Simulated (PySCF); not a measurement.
Molecule: SMILES CCN=C=O, C₃H₅NO.

Atom-mapped SMILES (the numbers label the heavy atoms): `[CH3:1][CH2:2][N:3]=[C:4]=[O:5]`. Hydrogens are named by the atom that carries them.

Geometry PBE0-D3(BJ)/def2-SVP throughout; GIAO in PySCF 2.14.0 with density-fitted response routines, gas phase, one conformer, non-relativistic; equivalent atoms averaged; functional PBE0.

Problem. How do the shifts δ (against TMS, NH3, H2O at the same level) depend on the basis set? (ppm; last column core-seconds on 1 thread of an Arm Neoverse V1, shared host)

Solution. 
| basis set | functions | C4 | C2 | C1 | N3 | O5 | H(C2) | H(C1) | core-s |
| --- | --- | --- | --- | --- | --- | --- | --- | --- | --- |
| STO-3G | 30 | 84.6 | 39.6 | 21.0 | 13.6 | 100.0 | 2.21 | 1.08 | 1.8 |
| 6-31G | 55 | 111.0 | 35.9 | 19.4 | 33.7 | 112.6 | 3.43 | 1.38 | 3.6 |
| 6-31G* | 80 | 108.8 | 36.0 | 19.1 | 28.6 | 105.9 | 3.19 | 1.27 | 4.7 |
| def2-SVP | 95 | 112.5 | 34.6 | 18.2 | 40.1 | 124.9 | 2.95 | 1.10 | 5.3 |
| 6-311+G(2d,p) | 165 | 123.0 | 37.7 | 18.8 | 42.3 | 122.3 | 3.18 | 1.27 | 12 |
| def2-TZVP | 185 | 122.4 | 39.0 | 19.7 | 46.4 | 130.4 | 3.18 | 1.27 | 15 |

Problem. Which nucleus moves most, in ppm?

Solution. C4 (central carbon of a heterocumulene): from 84.6 ppm with STO-3G to 123.0 ppm with 6-311+G(2d,p). The smallest spread is 0.29 ppm, at H(C1). Proton shifts span only some 12 ppm, so a few tenths of a ppm matter as much there as several ppm in carbon.

Problem. Taking the largest basis, def2-TZVP (185 functions), as the yardstick, rank the others by their worst heavy-atom deviation.

Solution. 6-311+G(2d,p) 8.1 ppm (165 functions), def2-SVP 9.9 ppm (95 functions), 6-31G 17.8 ppm (55 functions), 6-31G* 24.6 ppm (80 functions), STO-3G 37.8 ppm (30 functions).

A small basis that lands close on one nucleus may do so by chance; judge by the trend and by all nuclei.
